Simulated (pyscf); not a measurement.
Optimised with ωB97X-D3(BJ)/def2-SVP in PySCF. MP2 and CC: frozen core, UHF for open shells. ΔMP2 is the change of the MP2 total energy from the triple- to the quadruple-zeta basis.

**Question.** What is the homolytic dissociation enthalpy (298 K, CCSD(T)/def2-TZVPP + ΔMP2(QZVPP)) of the B–O bond of H₃C–O–B=O, to H₃C–O• + [B=O]•?

**Answer.** B–O to H₃C–O• + [B=O]•: 5.62 eV. The radicals are drawn with the spin at the cut bond; how far it spreads was not checked. H₃C–O• lies 0.30 eV over its isomer •H₂C–OH (electronic energy, ωB97M-D3(BJ)/def2-TZVP). The CCSD(T) − MP2 part came from the unnamed code, without density fitting, on the same reference.
